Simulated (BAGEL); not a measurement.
**One shape, several levels: CH7NSi (SMILES C[SiH2]N)**

Aim: a comparison of 4 runs (B3LYP/6-31G*, B3LYP/6-311+G**, PBE0/6-311+G**, RI-MP2/6-311+G**) of CH7NSi. 

The calculation is run with BAGEL 1.2.2.

## Step 1: The system as given

CH7NSi has 10 atoms, charge 0, and is taken as a singlet. As SMILES, `C[SiH2]N`. Geometry: relaxed at PBE0-D4/def2-TZVP. This is one conformer, not always the lowest.

Bond lengths: C1–Si2 1.871 Å, Si2–N3 1.720 Å, C1–H4 1.094 Å, C1–H5 1.093 Å, C1–H6 1.093 Å, Si2–H7 1.489 Å, Si2–H8 1.489 Å, N3–H9 1.007 Å, N3–H10 1.007 Å. Some angles: C1–Si2–N3 116.4°, C1–Si2–H7 108.4°, C1–Si2–H8 108.4°, N3–Si2–H7 106.9°, N3–Si2–H8 106.9°, Si2–C1–H4 110.5°, Si2–C1–H5 111.2°, Si2–C1–H6 111.2°, Si2–N3–H9 120.7°, Si2–N3–H10 120.7°.

## Step 2: A single-point energy at B3LYP/6-31G(d) (density fitting with qzvpp-jkfit, spherical functions) (run 1)

dft.json reads:

```json
{ "bagel": [

{
  "title": "molecule",
  "basis": "6-31gs.json",
  "df_basis": "qzvpp-jkfit",
  "angstrom": "true",
  "geometry": [
    { "atom": "C", "xyz": [   -1.164000,    0.523700,   -0.550500 ] },
    { "atom": "Si", "xyz": [    0.201300,   -0.665200,   -0.076700 ] },
    { "atom": "N", "xyz": [    1.478100,   -0.020900,    0.879700 ] },
    { "atom": "H", "xyz": [   -1.921800,    0.016300,   -1.155000 ] },
    { "atom": "H", "xyz": [   -0.773200,    1.361000,   -1.134500 ] },
    { "atom": "H", "xyz": [   -1.657900,    0.930900,    0.335700 ] },
    { "atom": "H", "xyz": [    0.818500,   -1.192400,   -1.324900 ] },
    { "atom": "H", "xyz": [   -0.399200,   -1.784200,    0.700500 ] },
    { "atom": "H", "xyz": [    2.165200,    0.593000,    0.474400 ] },
    { "atom": "H", "xyz": [    1.336200,    0.186700,    1.854400 ] }
  ]
},
{
  "title": "ks",
  "xc_func": "b3lyp"
},
{
  "title": "print",
  "file": "orbitals.molden",
  "orbitals": "true"
}

]}
```

The basis set 6-31G* is read from a file made from the Basis Set Exchange's data (not shown).

Started as:

```
$ BAGEL_NUM_THREADS=1 BAGEL dft.json > dft.out
```

The program printed:

```text
* using 1 threads per process

  ===============================================================
  ===============================================================

  *** Geometry ***

  { "atom" : "C", "xyz" : [     -2.199641,      0.989650,     -1.040294 ] },
  { "atom" : "Si", "xyz" : [      0.380402,     -1.257046,     -0.144942 ] },
  { "atom" : "N", "xyz" : [      2.793204,     -0.039495,      1.662392 ] },
  { "atom" : "H", "xyz" : [     -3.631676,      0.030803,     -2.182634 ] },
  { "atom" : "H", "xyz" : [     -1.461136,      2.571917,     -2.143894 ] },
  { "atom" : "H", "xyz" : [     -3.132977,      1.759146,      0.634381 ] },
  { "atom" : "H", "xyz" : [      1.546741,     -2.253309,     -2.503698 ] },
  { "atom" : "H", "xyz" : [     -0.754379,     -3.371649,      1.323753 ] },
  { "atom" : "H", "xyz" : [      4.091635,      1.120608,      0.896486 ] },
  { "atom" : "H", "xyz" : [      2.525052,      0.352812,      3.504308 ] },

  Number of auxiliary basis functions:      406

  Since a DF basis is specified, we compute 2- and 3-index integrals:
    o Being stored without compression. Storage requirement is 0.012 GB

  Number of basis functions:       60
  Number of electrons      :       34

    * METHOD: MOLECULE                             0.16

  *** Kohn-Sham DFT ***

    * Removing 17499 points whose weight is below 1.00e-10
    * Grid points: 131561

  === Nuclear Repulsion ===
   116.4321246787

       - DIIS with orbital gradients will be used.

  === KS iteration (b3lyp / 6-31gs.json) ===
      0       -360.27293398          0.14435931           0.29
      1       -341.25954270          0.19504066           0.27
      2       -337.38069848          0.22996052           0.27
      3       -372.13082683          0.11817359           0.29
      4       -378.68874249          0.09784990           0.27
      5       -385.93697183          0.04328016           0.27
      6       -386.57030230          0.00755456           0.27
      7       -386.58259154          0.00387102           0.27
      8       -386.58625294          0.00096101           0.27
      9       -386.58650544          0.00026166           0.28
     10       -386.58653032          0.00008961           0.27
     11       -386.58653251          0.00002641           0.27
     12       -386.58653272          0.00000513           0.26
     13       -386.58653273          0.00000093           0.28
     14       -386.58653273          0.00000026           0.27
     15       -386.58653273          0.00000004           0.28
     16       -386.58653273          0.00000001           0.28
     17       -386.58653273          0.00000001           0.28
    * SCF iteration converged.

    * Permanent dipole moment:
           (   -0.022595,    -0.620677,    -0.195767) a.u.

    * METHOD: KS                                   5.60

    * METHOD: PRINT                                0.01

  ===============================================================
```

Wall time 6 s (1 thread of Arm Neoverse V1, shared host); peak memory 0.38 GiB.

## Step 3: A single-point energy at B3LYP/6-311+G(d,p) (density fitting with qzvpp-jkfit) (run 2)

calc.json reads:

```json
{ "bagel" : [

{
  "title" : "molecule",
  "basis" : "6-311+gss.json",
  "df_basis" : "qzvpp-jkfit",
  "angstrom" : "true",
  "geometry" : [
    { "atom" : "C", "xyz" : [   -1.164000,    0.523700,   -0.550500 ] },
    { "atom" : "Si", "xyz" : [    0.201300,   -0.665200,   -0.076700 ] },
    { "atom" : "N", "xyz" : [    1.478100,   -0.020900,    0.879700 ] },
    { "atom" : "H", "xyz" : [   -1.921800,    0.016300,   -1.155000 ] },
    { "atom" : "H", "xyz" : [   -0.773200,    1.361000,   -1.134500 ] },
    { "atom" : "H", "xyz" : [   -1.657900,    0.930900,    0.335700 ] },
    { "atom" : "H", "xyz" : [    0.818500,   -1.192400,   -1.324900 ] },
    { "atom" : "H", "xyz" : [   -0.399200,   -1.784200,    0.700500 ] },
    { "atom" : "H", "xyz" : [    2.165200,    0.593000,    0.474400 ] },
    { "atom" : "H", "xyz" : [    1.336200,    0.186700,    1.854400 ] }
  ]
},
{
  "title" : "ks",
  "xc_func" : "b3lyp"
},
{
  "title" : "print",
  "file" : "orbitals.molden",
  "orbitals" : "true"
}

]}
```

The basis set 6-311+G** is read from a file made from the Basis Set Exchange's data (not shown).

Started as:

```
$ BAGEL_NUM_THREADS=1 BAGEL calc.json > calc.out
```

The program printed:

```text
* using 1 threads per process

  ===============================================================
  ===============================================================

  *** Geometry ***

  { "atom" : "C", "xyz" : [     -2.199641,      0.989650,     -1.040294 ] },
  { "atom" : "Si", "xyz" : [      0.380402,     -1.257046,     -0.144942 ] },
  { "atom" : "N", "xyz" : [      2.793204,     -0.039495,      1.662392 ] },
  { "atom" : "H", "xyz" : [     -3.631676,      0.030803,     -2.182634 ] },
  { "atom" : "H", "xyz" : [     -1.461136,      2.571917,     -2.143894 ] },
  { "atom" : "H", "xyz" : [     -3.132977,      1.759146,      0.634381 ] },
  { "atom" : "H", "xyz" : [      1.546741,     -2.253309,     -2.503698 ] },
  { "atom" : "H", "xyz" : [     -0.754379,     -3.371649,      1.323753 ] },
  { "atom" : "H", "xyz" : [      4.091635,      1.120608,      0.896486 ] },
  { "atom" : "H", "xyz" : [      2.525052,      0.352812,      3.504308 ] },

  Number of auxiliary basis functions:      406

  Since a DF basis is specified, we compute 2- and 3-index integrals:
    o Being stored without compression. Storage requirement is 0.044 GB

  Number of basis functions:      116
  Number of electrons      :       34

    * METHOD: MOLECULE                             0.21

  *** Kohn-Sham DFT ***

    * Removing 17499 points whose weight is below 1.00e-10
    * Grid points: 131561

  === Nuclear Repulsion ===
   116.4321246787

       - DIIS with orbital gradients will be used.

  === KS iteration (b3lyp / 6-311+gss.json) ===
      0       -286.31958723          0.26230754           0.56
      1       -231.28176941          0.17592736           0.54
      2       -318.81226295          0.23245934           0.53
      3       -358.23384745          0.14192613           0.53
      4       -370.73750768          0.11874560           0.54
      5       -377.52519782          0.12340495           0.53
[... 14 lines of this table left out ...]
     20       -386.66004793          0.00000001           0.52
     21       -386.66004793          0.00000000           0.53
    * SCF iteration converged.

    * Permanent dipole moment:
           (    0.029273,    -0.546852,    -0.142929) a.u.

    * METHOD: KS                                  12.45

    * METHOD: PRINT                                0.03

  ===============================================================
```

Run time: 13 s. Hardware: 1 thread of Arm Neoverse V1, shared host; peak memory 0.66 GiB.

## Step 4: The energy at PBE0/6-311+G(d,p) (density fitting with qzvpp-jkfit) (run 3)

Edit calc.json of step 3 so:

```diff
@@ -6,3 +6,3 @@
   "df_basis" : "qzvpp-jkfit",
-  "angstrom" : "true",
+  "angstrom" : true,
   "geometry" : [
@@ -20,11 +20,4 @@
 },
-{
-  "title" : "ks",
-  "xc_func" : "b3lyp"
-},
-{
-  "title" : "print",
-  "file" : "orbitals.molden",
-  "orbitals" : "true"
-}
+{ "title" : "ks", "xc_func" : "pbe0" },
+{ "title" : "print", "file" : "orbitals.molden", "orbitals" : true }
```

The basis set 6-311+G** is read from a file made from the Basis Set Exchange's data (not shown).

Started as:

```
$ BAGEL_NUM_THREADS=1 BAGEL calc.json > calc.out
```

The program printed:

```text
* using 1 threads per process

  ===============================================================
  ===============================================================

  *** Geometry ***

  { "atom" : "C", "xyz" : [     -2.199641,      0.989650,     -1.040294 ] },
  { "atom" : "Si", "xyz" : [      0.380402,     -1.257046,     -0.144942 ] },
  { "atom" : "N", "xyz" : [      2.793204,     -0.039495,      1.662392 ] },
  { "atom" : "H", "xyz" : [     -3.631676,      0.030803,     -2.182634 ] },
  { "atom" : "H", "xyz" : [     -1.461136,      2.571917,     -2.143894 ] },
  { "atom" : "H", "xyz" : [     -3.132977,      1.759146,      0.634381 ] },
  { "atom" : "H", "xyz" : [      1.546741,     -2.253309,     -2.503698 ] },
  { "atom" : "H", "xyz" : [     -0.754379,     -3.371649,      1.323753 ] },
  { "atom" : "H", "xyz" : [      4.091635,      1.120608,      0.896486 ] },
  { "atom" : "H", "xyz" : [      2.525052,      0.352812,      3.504308 ] },

  Number of auxiliary basis functions:      406

  Since a DF basis is specified, we compute 2- and 3-index integrals:
    o Being stored without compression. Storage requirement is 0.044 GB

  Number of basis functions:      116
  Number of electrons      :       34

    * METHOD: MOLECULE                             0.21

  *** Kohn-Sham DFT ***

    * Removing 17499 points whose weight is below 1.00e-10
    * Grid points: 131561

  === Nuclear Repulsion ===
   116.4321246787

       - DIIS with orbital gradients will be used.

  === KS iteration (pbe0 / 6-311+gss.json) ===
      0       -285.93746929          0.26215424           0.51
      1       -231.94276873          0.17587927           0.50
      2       -320.47821575          0.22850404           0.50
      3       -358.32362694          0.14121215           0.50
      4       -370.44759480          0.12094727           0.49
      5       -376.15180472          0.12543252           0.51
[... 15 lines of this table left out ...]
     21       -386.38793456          0.00000002           0.49
     22       -386.38793456          0.00000000           0.50
    * SCF iteration converged.

    * Permanent dipole moment:
           (    0.032033,    -0.554235,    -0.143441) a.u.

    * METHOD: KS                                  12.46

    * METHOD: PRINT                                0.03

  ===============================================================
```

It took 13 s on 1 thread of Arm Neoverse V1, shared host; peak memory 0.66 GiB.

## Step 5: The energy at RI-MP2/6-311+G(d,p) (density fitting with qzvpp-jkfit) (run 4)

mp2.json reads:

```json
{ "bagel": [

{
  "title": "molecule",
  "basis": "6-311+gss.json",
  "df_basis": "qzvpp-jkfit",
  "angstrom": true,
  "geometry": [
    { "atom": "C", "xyz": [      -1.164000,       0.523700,      -0.550500 ] },
    { "atom": "Si", "xyz": [       0.201300,      -0.665200,      -0.076700 ] },
    { "atom": "N", "xyz": [       1.478100,      -0.020900,       0.879700 ] },
    { "atom": "H", "xyz": [      -1.921800,       0.016300,      -1.155000 ] },
    { "atom": "H", "xyz": [      -0.773200,       1.361000,      -1.134500 ] },
    { "atom": "H", "xyz": [      -1.657900,       0.930900,       0.335700 ] },
    { "atom": "H", "xyz": [       0.818500,      -1.192400,      -1.324900 ] },
    { "atom": "H", "xyz": [      -0.399200,      -1.784200,       0.700500 ] },
    { "atom": "H", "xyz": [       2.165200,       0.593000,       0.474400 ] },
    { "atom": "H", "xyz": [       1.336200,       0.186700,       1.854400 ] }
  ]
},

{ "title": "hf" },

{ "title": "mp2", "ncore": 7 }

]}
```

The basis set 6-311+G** is read from a file made from the Basis Set Exchange's data (not shown).

Started as:

```
$ BAGEL_NUM_THREADS=1 BAGEL mp2.json > mp2.out
```

The program printed:

```text
* using 1 threads per process

  ===============================================================
  ===============================================================

  *** Geometry ***

  { "atom" : "C", "xyz" : [     -2.199641,      0.989650,     -1.040294 ] },
  { "atom" : "Si", "xyz" : [      0.380402,     -1.257046,     -0.144942 ] },
  { "atom" : "N", "xyz" : [      2.793204,     -0.039495,      1.662392 ] },
[... 6 lines of this table left out ...]
  { "atom" : "H", "xyz" : [      2.525052,      0.352812,      3.504308 ] },

  Number of auxiliary basis functions:      406

  Since a DF basis is specified, we compute 2- and 3-index integrals:
    o Being stored without compression. Storage requirement is 0.044 GB

  Number of basis functions:      116
  Number of electrons      :       34

    * METHOD: MOLECULE                             0.21

  *** RHF ***

  === Nuclear Repulsion ===
   116.4321246787

      * DIIS with orbital gradients will be used.

  === RHF iteration (6-311+gss.json) ===
      0       -385.02334609          0.03003094           0.07
      1       -385.27954010          0.01771025           0.07
      2       -385.39108040          0.00191445           0.07
[... 9 lines of this table left out ...]
     12       -385.39359446          0.00000000           0.07
    * SCF iteration converged.

    * Permanent dipole moment:
           (    0.043506,    -0.557827,    -0.137593) a.u.

    * METHOD: HF                                   1.10

  *** RHF ***

  === Nuclear Repulsion ===
   116.4321246787

      * DIIS with orbital gradients will be used.

  === RHF iteration (6-311+gss.json) ===
      0       -385.39359446          0.00000000           0.07
    * SCF iteration converged.

    * Permanent dipole moment:
           (    0.043506,    -0.557827,    -0.137593) a.u.

  === DF-MP2 calculation ===

    * freezing 7 orbitals
    * 3-index integral transformation done
    * assembly done

      MP2 correlation energy:   -0.4488892382      0.06

      MP2 total energy:       -385.8424837005

    * METHOD: MP2                                  0.22

  ===============================================================
```

Run time: 1.7 s. Hardware: 1 thread of Arm Neoverse V1, shared host; peak memory 0.13 GiB.

## Step 6: Overview of the runs

```csv
run,level,frozen core orbitals,energy (Eh),dipole moment (D),HOMO energy (eV),LUMO energy (eV),wall time
1,"B3LYP/6-31G* (density fitting with qzvpp-jkfit, spherical functions)",–,-386.586533,1.66,-6.58,1.26,6 s
2,B3LYP/6-311+G** (density fitting with qzvpp-jkfit),–,-386.660048,1.44,-6.98,-0.28,13 s
3,PBE0/6-311+G** (density fitting with qzvpp-jkfit),–,-386.387935,1.46,-7.21,-0.03,13 s
4,RI-MP2/6-311+G** (density fitting with qzvpp-jkfit),7,-385.842484,–,–,–,1.7 s
```

## Step 7: Outcome

| quantity | value |
| --- | --- |
| run 4: total energy | -385.84248 Eh |
| run 4: correlation energy (7 core orbitals frozen) | -448.9 mEh |

Over runs 1, 2, 3 the dipole moment (its size) runs from 1.44 D (B3LYP/6-311+G**) to 1.66 D (B3LYP/6-31G*). Over runs 1, 2, 3 the HOMO–LUMO gap runs from 6.70 eV (B3LYP/6-311+G**) to 7.84 eV (B3LYP/6-31G*). Totals of different functionals can't be ranked against each other. All runs together took 34 s, the longest 13 s.
